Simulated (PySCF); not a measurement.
Species: nitrosyl chloride, ClNO.
Cartesian coordinates in Å at the PBE0-D3(BJ)/def2-SVP level; atoms count from 1:
```xyz
3
ClNO angstrom
O     -1.140   -0.314   -0.003
N     -0.343    0.487   -0.015
Cl     1.490   -0.208   -0.002
```

Computed, not measured: EOM-EE-CCSD/aug-cc-pVDZ in PySCF, restricted Hartree–Fock reference, frozen core, non-relativistic, gas phase, PBE0-D3(BJ)/def2-SVP geometry.

Task: What does EOM-EE-CCSD give for the lowest vertical excitations?

Result: 
```
    state  E (eV)   cm⁻¹  main singles (HF orbitals, share of the singles part)
singlet 1    2.88  23230                                         HOMO→LUMO 92 %
singlet 2    4.55  36700                                       HOMO-1→LUMO 94 %
singlet 3    4.58  36940                     HOMO-2→LUMO 80 %, HOMO→LUMO+1 15 %
singlet 4    5.07  40890                  HOMO-1→LUMO+1 81 %, HOMO-1→LUMO+3 9 %
triplet 1    2.26  18230                                         HOMO→LUMO 89 %
triplet 2    3.18  25650                     HOMO→LUMO+1 78 %, HOMO→LUMO+3 11 %
```

Task: What is the vertical gap between the lowest excited singlet and the lowest triplet?

Result: 2.88 − 2.26 = 0.62 eV (60 kJ/mol). Both are led by HOMO→LUMO.

The first EOM-IP-CCSD ionisation energy is 11.12 eV, 6.05 eV above the highest singlet listed and 8.24 eV above the lowest.

T1 diagnostic 0.022. EOM-CCSD puts states of mainly double-excitation character too high. An iterative search for so few roots can pass over a low state.

The run took 50 s of wall time on an Arm Neoverse V1 with one thread, shared host with 32 logical CPUs at a one-minute load of 13, and the process peaked at 0.45 GiB of memory.
